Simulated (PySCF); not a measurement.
Gas-phase reaction: C2H5F + 5 C3H4 (allene) → CHF + 4 C4H6 (cyclic)

Computed with PySCF and rigid-rotor harmonic-oscillator thermochemistry at 1 bar. † marks an energy on the PBE0/def2-TZVP geometry and frequencies; other levels use their own. MP2 freezes the core. 6-31G* has spherical d functions here. All species are closed-shell singlets. B3LYP is the form with VWN-RPA correlation. CHF: computed as isolated molecules; such fragments, hydroxides, amides, oligomers or adducts are transient or little studied in the gas. MP2 isn't extrapolated to the basis-set limit.

| level | ΔH°(298 K), kJ |
|---|---|
| B3LYP/6-31G* | [?] |
| B3LYP/def2-TZVP† | 239 |
| HF/def2-TZVP† | 174 |
| M06-2X/def2-TZVP† | 148 |
| MP2/def2-TZVPP† | [?] |
| PBE/def2-SVP | 97 |
| PBE/def2-TZVP† | 163 |
| PBE0/def2-QZVP† | 105 |
| r2SCAN/def2-TZVP† | [?] |
| ωB97M-V/def2-TZVP† | 118 |
| ωB97X-V/def2-TZVP† | [?] |

**Question.** Some entries are withheld; supply them.

**Answer.** 
- B3LYP/6-31G*, ΔH°(298 K), kJ: 154
- MP2/def2-TZVPP†, ΔH°(298 K), kJ: 78
- r2SCAN/def2-TZVP†, ΔH°(298 K), kJ: 180
- ωB97X-V/def2-TZVP†, ΔH°(298 K), kJ: 75
